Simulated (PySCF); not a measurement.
# C3H7NO2: NMR shifts at several levels of theory, part 2 of 2

PySCF 2.14.0. Atoms count from 0. The steps go on from the part before.

## 6. Nuclear shieldings: PBE0/6-311+G(2d,p)

Job settings and geometry (Å):

```
{"job": {"kind": "nmr", "xc": "PBE0", "basis": "6-311+G(2d,p)", "pop": true}, "charge": 0, "multiplicity": 1}
C     -1.392705     0.283732     0.560593
C     -0.421603    -0.790801     0.099060
C      0.691813    -0.267158    -0.779513
N      1.597939     0.688079    -0.056261
O      1.792097     0.491221     1.120868
O      2.098052     1.567601    -0.715434
H     -2.211458    -0.154137     1.149626
H     -1.841774     0.816774    -0.292548
H     -0.887968     1.024804     1.198781
H     -0.951667    -1.564176    -0.481052
H      0.028775    -1.297856     0.965591
H      0.336044     0.283268    -1.659903
H      1.359642    -1.073278    -1.120137
```

Method: GIAO PBE0/6-311+G(2d,p) NMR shielding, non-relativistic, gas phase.

Standard output:

```text
coarse grid: 10832 points
cycle   1  E = -323.1427379593  dE =  1.049e+00  |g| = 1.147e+00  |ddm| = 2.843e+00
cycle   2  E = -322.6418662675  dE =  5.009e-01  |g| = 2.128e+00  |ddm| = 1.912e+00
cycle   3  E = -323.3772633368  dE = -7.354e-01  |g| = 1.111e-01  |ddm| = 1.215e+00
cycle   4  E = -323.3786321088  dE = -1.369e-03  |g| = 8.192e-02  |ddm| = 1.369e-01
cycle   5  E = -323.3798941796  dE = -1.262e-03  |g| = 3.527e-02  |ddm| = 6.786e-02
cycle   6  E = -323.3801109452  dE = -2.168e-04  |g| = 8.854e-03  |ddm| = 2.557e-02
cycle   7  E = -323.3801258442  dE = -1.490e-05  |g| = 1.570e-03  |ddm| = 7.054e-03
cycle   8  E = -323.3801263218  dE = -4.776e-07  |g| = 4.051e-04  |ddm| = 1.652e-03
final grid: 104640 points
cycle   9  E = -323.3849888093  dE = -4.314e-05  |g| = 1.289e-02  |ddm| = 5.690e-02
cycle  10  E = -323.3849367786  dE =  5.203e-05  |g| = 2.150e-02  |ddm| = 2.139e-02
cycle  11  E = -323.3850173627  dE = -8.058e-05  |g| = 2.005e-03  |ddm| = 1.342e-02
cycle  12  E = -323.3850181060  dE = -7.433e-07  |g| = 4.989e-04  |ddm| = 1.417e-03
cycle  13  E = -323.3850181238  dE = -1.774e-08  |g| = 4.284e-04  |ddm| = 5.651e-04
cycle  14  E = -323.3850181578  dE = -3.406e-08  |g| = 5.232e-05  |ddm| = 2.906e-04
cycle  15  E = -323.3850181584  dE = -5.459e-10  |g| = 1.196e-05  |ddm| = 5.070e-05
converged SCF energy = -323.3850181584

GIAO shielding tensors (ppm)
atom      isotropic    diamagn.    paramagn.     s11        s22        s33       span
  0 C      175.189     245.794     -70.605    161.626    174.082    189.860     28.235
  1 C      164.523     240.548     -76.025    158.024    163.470    172.076     14.052
  2 C      110.418     248.306    -137.888     71.642    101.200    158.413     86.771
  3 N     -141.419     314.188    -455.607   -270.127   -213.186     59.056    329.183
  4 O     -297.986     394.597    -692.583   -669.280   -413.565    188.887    858.167
  5 O     -323.964     392.807    -716.771   -691.577   -411.577    131.262    822.839
  6 H       30.465      29.149       1.316     26.248     27.877     37.270     11.021
  7 H       30.909      30.668       0.241     26.999     28.667     37.060     10.061
  8 H       30.531      30.555      -0.024     26.353     29.800     35.441      9.088
  9 H       30.098      29.315       0.782     25.607     28.603     36.083     10.476
 10 H       29.090      29.700      -0.610     25.515     27.096     34.660      9.145
 11 H       27.418      31.318      -3.900     24.287     27.481     30.485      6.198
 12 H       27.341      29.523      -2.182     24.533     26.548     30.943      6.410
```

It took 20 s on 1 thread of Arm Neoverse V1, shared host; peak memory 1.1 GiB.

This run: δ C2 76.0, C1 21.9, C0 11.2, N3 403.3, H11 4.13, H9 1.92 ppm (means over like atoms).

## 7. Nuclear shieldings: PBE0/def2-SVP

Settings changed since step 6:

```diff
@@ -1,2 +1,2 @@
-{"job": {"kind": "nmr", "xc": "PBE0", "basis": "6-311+G(2d,p)", "pop": true}, "charge": 0, "multiplicity": 1}
+{"job": {"kind": "nmr", "xc": "PBE0", "basis": "def2-SVP", "pop": true}, "charge": 0, "multiplicity": 1}
 C     -1.392705     0.283732     0.560593
```

With the program's defaults for keys left out, this is: GIAO PBE0/def2-SVP NMR shielding, non-relativistic, gas phase.

Standard output:

```text
coarse grid: 10832 points
cycle   1  E = -322.7432058759  dE =  1.017e+00  |g| = 1.150e+00  |ddm| = 3.718e+00
cycle   2  E = -322.2667845779  dE =  4.764e-01  |g| = 2.038e+00  |ddm| = 2.411e+00
cycle   3  E = -322.9881345953  dE = -7.214e-01  |g| = 9.461e-02  |ddm| = 1.592e+00
cycle   4  E = -322.9894456095  dE = -1.311e-03  |g| = 6.212e-02  |ddm| = 1.420e-01
cycle   5  E = -322.9903766521  dE = -9.310e-04  |g| = 9.997e-03  |ddm| = 6.360e-02
cycle   6  E = -322.9903922915  dE = -1.564e-05  |g| = 5.750e-03  |ddm| = 1.249e-02
cycle   7  E = -322.9903977379  dE = -5.446e-06  |g| = 2.317e-03  |ddm| = 6.090e-03
final grid: 104640 points
cycle   8  E = -323.0449426951  dE = -7.325e-06  |g| = 1.397e-02  |ddm| = 3.011e-02
cycle   9  E = -323.0448577290  dE =  8.497e-05  |g| = 2.547e-02  |ddm| = 3.122e-02
cycle  10  E = -323.0449770100  dE = -1.193e-04  |g| = 4.716e-03  |ddm| = 2.108e-02
cycle  11  E = -323.0449814605  dE = -4.451e-06  |g| = 9.308e-04  |ddm| = 4.471e-03
cycle  12  E = -323.0449816294  dE = -1.689e-07  |g| = 1.395e-04  |ddm| = 8.068e-04
cycle  13  E = -323.0449816332  dE = -3.735e-09  |g| = 3.305e-05  |ddm| = 1.344e-04
cycle  14  E = -323.0449816334  dE = -2.484e-10  |g| = 8.557e-06  |ddm| = 4.117e-05
converged SCF energy = -323.0449816334

GIAO shielding tensors (ppm)
atom      isotropic    diamagn.    paramagn.     s11        s22        s33       span
  0 C      182.336     245.184     -62.848    169.878    181.971    195.159     25.281
  1 C      174.486     246.420     -71.934    168.293    173.985    181.181     12.888
  2 C      120.702     248.128    -127.426     80.085    114.125    167.896     87.811
  3 N     -116.765     321.983    -438.749   -244.127   -179.904     73.735    317.862
  4 O     -265.801     392.876    -658.678   -645.750   -383.853    232.199    877.949
  5 O     -297.694     388.644    -686.338   -681.158   -390.046    178.122    859.281
  6 H       30.425      28.424       2.001     26.086     27.762     37.429     11.343
  7 H       30.803      30.200       0.602     26.706     28.663     37.038     10.333
  8 H       30.439      30.642      -0.203     26.038     29.727     35.552      9.514
  9 H       30.171      29.700       0.471     25.677     28.424     36.413     10.735
 10 H       29.199      30.383      -1.184     25.569     26.892     35.136      9.567
 11 H       27.672      31.214      -3.542     24.535     27.512     30.969      6.433
 12 H       27.495      28.999      -1.504     24.766     26.605     31.116      6.349
```

Run time: 9 s. Hardware: 1 thread of Arm Neoverse V1, shared host; peak memory 0.7 GiB.

This run: δ C2 73.0, C1 19.2, C0 11.4, N3 386.6, H11 3.76, H9 1.66 ppm (means over like atoms).

## 8. Shielding tensors: PBE0/def2-TZVP

Settings changed since step 7:

```diff
@@ -1,2 +1,2 @@
-{"job": {"kind": "nmr", "xc": "PBE0", "basis": "def2-SVP", "pop": true}, "charge": 0, "multiplicity": 1}
+{"job": {"kind": "nmr", "xc": "PBE0", "basis": "def2-TZVP", "pop": true}, "charge": 0, "multiplicity": 1}
 C     -1.392705     0.283732     0.560593
```

With the program's defaults for keys left out, this is: GIAO PBE0/def2-TZVP NMR shielding, non-relativistic, gas phase.

Standard output:

```text
coarse grid: 10832 points
cycle   1  E = -323.1854140197  dE =  1.034e+00  |g| = 1.148e+00  |ddm| = 2.678e+00
cycle   2  E = -322.6928075853  dE =  4.926e-01  |g| = 2.122e+00  |ddm| = 2.117e+00
cycle   3  E = -323.4181553959  dE = -7.253e-01  |g| = 1.122e-01  |ddm| = 1.434e+00
cycle   4  E = -323.4196172473  dE = -1.462e-03  |g| = 8.066e-02  |ddm| = 1.372e-01
cycle   5  E = -323.4208557083  dE = -1.238e-03  |g| = 3.343e-02  |ddm| = 6.581e-02
cycle   6  E = -323.4210457367  dE = -1.900e-04  |g| = 9.345e-03  |ddm| = 2.485e-02
cycle   7  E = -323.4210622255  dE = -1.649e-05  |g| = 1.673e-03  |ddm| = 6.902e-03
cycle   8  E = -323.4210627594  dE = -5.339e-07  |g| = 4.191e-04  |ddm| = 1.974e-03
final grid: 104640 points
cycle   9  E = -323.4132842692  dE = -4.421e-05  |g| = 1.242e-02  |ddm| = 6.243e-02
cycle  10  E = -323.4132354296  dE =  4.884e-05  |g| = 2.086e-02  |ddm| = 2.239e-02
cycle  11  E = -323.4133113953  dE = -7.597e-05  |g| = 1.884e-03  |ddm| = 1.388e-02
cycle  12  E = -323.4133120678  dE = -6.724e-07  |g| = 4.332e-04  |ddm| = 1.210e-03
cycle  13  E = -323.4133120794  dE = -1.158e-08  |g| = 3.824e-04  |ddm| = 5.171e-04
cycle  14  E = -323.4133121062  dE = -2.682e-08  |g| = 5.289e-05  |ddm| = 2.664e-04
cycle  15  E = -323.4133121067  dE = -5.602e-10  |g| = 1.174e-05  |ddm| = 4.505e-05
converged SCF energy = -323.4133121067

GIAO shielding tensors (ppm)
atom      isotropic    diamagn.    paramagn.     s11        s22        s33       span
  0 C      174.585     245.552     -70.967    160.938    173.411    189.406     28.467
  1 C      164.107     243.701     -79.595    157.806    162.797    171.716     13.910
  2 C      109.483     247.312    -137.829     69.990    100.801    157.658     87.669
  3 N     -145.728     303.601    -449.329   -277.480   -216.632     56.930    334.410
  4 O     -300.316     399.461    -699.777   -677.727   -418.886    195.664    873.392
  5 O     -329.167     395.106    -724.273   -703.657   -420.346    136.502    840.159
  6 H       30.443      29.137       1.306     26.243     27.878     37.207     10.964
  7 H       30.882      30.057       0.825     26.979     28.675     36.992     10.013
  8 H       30.474      30.064       0.410     26.297     29.748     35.377      9.081
  9 H       30.086      29.964       0.123     25.630     28.623     36.006     10.376
 10 H       29.044      30.223      -1.179     25.463     27.052     34.617      9.154
 11 H       27.427      30.878      -3.452     24.321     27.400     30.559      6.239
 12 H       27.382      29.126      -1.745     24.635     26.554     30.956      6.321
```

Run time: 24 s. Hardware: 1 thread of Arm Neoverse V1, shared host; peak memory 1.2 GiB.

This run: δ C2 77.2, C1 22.5, C0 12.1, N3 411.7, H11 4.08, H9 1.92 ppm (means over like atoms).

## 9. Side by side: NMR shifts

Shifts (ppm) of some atoms, chosen among heavy atoms and hydrogens apart, means over like atoms, with basis size and wall time:

| run | C2 | C1 | C0 | H11 | H9 | N3 | O4 | functions | time |
| --- | --- | --- | --- | --- | --- | --- | --- | --- | --- |
| PBE0/STO-3G | 58.3 | 24.7 | 18.8 | 3.68 | 1.76 | 192.3 | 592.8 | 37 | 2.8 s |
| PBE0/6-31G | 76.1 | 20.4 | 12.7 | 4.39 | 2.09 | 386.9 | 656.2 | 68 | 5.6 s |
| PBE0/6-31G* | 71.9 | 20.0 | 12.0 | 3.94 | 1.87 | 367.5 | 590.1 | 98 | 7.7 s |
| PBE0/6-311+G(2d,p) | 76.0 | 21.9 | 11.2 | 4.13 | 1.92 | 403.3 | 637.5 | 204 | 20 s |
| PBE0/def2-SVP | 73.0 | 19.2 | 11.4 | 3.76 | 1.66 | 386.6 | 624.8 | 119 | 9 s |
| PBE0/def2-TZVP | 77.2 | 22.5 | 12.1 | 4.08 | 1.92 | 411.7 | 647.3 | 228 | 24 s |
| measured | 77.4 | 21.2 | 10.8 | 4.28 | 2.01 | – | – | – | – |

Measured: solution, not stated per compound (mostly CDCl3 or CCl4); Pretsch, Buehlmann, Badertscher, Structure Determination of Organic Compounds, 4th ed. (2009).

## 10. What came out

The summary covers parts 1 to 2.

| quantity | value |
| --- | --- |
| point group | C1 |
| rotational constants (main isotopes) | 6.65, 2.43, 2.28 GHz |
| 13C shifts against TMS (PBE0/STO-3G) | 58.3, 24.7, 18.8 ppm |
| 1H shifts against TMS (PBE0/STO-3G, means over atoms taken as alike) | 3.68, 1.76, 0.73 ppm |
| 15N shifts against NH3 (PBE0/STO-3G) | 192.3 ppm |
| 17O shifts against H2O (PBE0/STO-3G, means over atoms taken as alike) | 592.8 ppm |
| measured, and computed on the same scale | C2 δ 77.4, 58.3; C1 δ 21.2, 24.7; C0 δ 10.8, 18.8; H11 δ 4.28, 3.68; H9 δ 2.01, 1.76; H6 δ 1.03, 0.73 ppm |
| range of the shift of N3 | 192.3 to 411.7 ppm |
| property runs in this session | 6, of which 0 failed and 1 gave unsound results |

What this shows: Single values in the summary come from the first run of each kind that ended normally (PBE0/STO-3G), which need not be the best level. A minimal basis gives no usable values, so read them as a test of settings alone. The optimisation took 16 steps and gained 0.122 eV; among the close pairs (by a distance rule), C0–C1 changed most, from 1.491 to 1.520 Å. At PBE0/STO-3G: The largest span, 1032 ppm, is at O4, O5, where the paramagnetic term is -636 ppm. Against the measured 1H shifts the unscaled results are off by 0.38 ppm on average (signed mean -0.38, 3 signals). Vibration, temperature and solvent are missing from the calculation, and it holds one conformer, so part of the miss against the measured shifts is not the functional's. For the 3 measured 13C shifts, PBE0/6-311+G(2d,p) misses least (0.85 ppm, 20 s) and PBE0/STO-3G most (10.20 ppm, 2.8 s). For the 3 measured 1H shifts, PBE0/6-31G misses least (0.09 ppm, 5.6 s) and PBE0/STO-3G most (0.38 ppm, 2.8 s). One molecule ranks no method: errors cancel, and vibration and temperature are missing from all runs.
